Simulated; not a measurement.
## Which isomer of CH6FN2+ gives these data?

These gas-phase data were calculated for one isomer of CH6FN2+ at B3LYP-D3(BJ)/def2-SVP (harmonic, unscaled wavenumbers; equilibrium rotational constants with average atomic masses):

```
rotational constants            : 15.08, 5.746, 4.708 GHz
all wavenumbers above 1500 cm⁻¹ : 3507, 3450, 3400, 3288, 3158, 3075, 1628, 1606, 1543, 1524
```

Candidates:

(1) `[NH3+]NCF`, a singlet
(2) `N[C@H]([NH3+])F`, a singlet

Problem. Assign the data to one candidate and say why.

Solution. Candidate (1). 4 modes lie between 3250 and 3800 cm⁻¹, one for each N–H bond, while (2) has 5.

The same quantities for all candidates:

```tsv
	rotational constants (GHz)	wavenumbers above 1500 cm⁻¹	E above the lowest, B3LYP-D3(BJ)/def2-SVP (kcal/mol)
(1)	15.08, 5.746, 4.708	3507, 3450, 3400, 3288, 3158, 3075, 1628, 1606, 1543, 1524	33.8
(2)	9.185, 8.256, 4.961	3635, 3535, 3488, 3468, 3375, 3129, 1636, 1603, 1594	0.0
```

Harmonic stretches to hydrogen usually lie a few per cent above observed fundamentals. Each candidate is one conformer. Programs: an electronic-structure code.

Cost: 4 timed runs behind this (inputs of 10 atoms) needed 10 to 73 s of wall time each, on 2 threads of Arm Neoverse V1. Launch command: `dft run input.yaml --threads 2 --pin off --max-ram 4350MiB --events-out events.jsonl --progress --plain --runs-dir runs`. The hosts were shared, and the program was a development build.
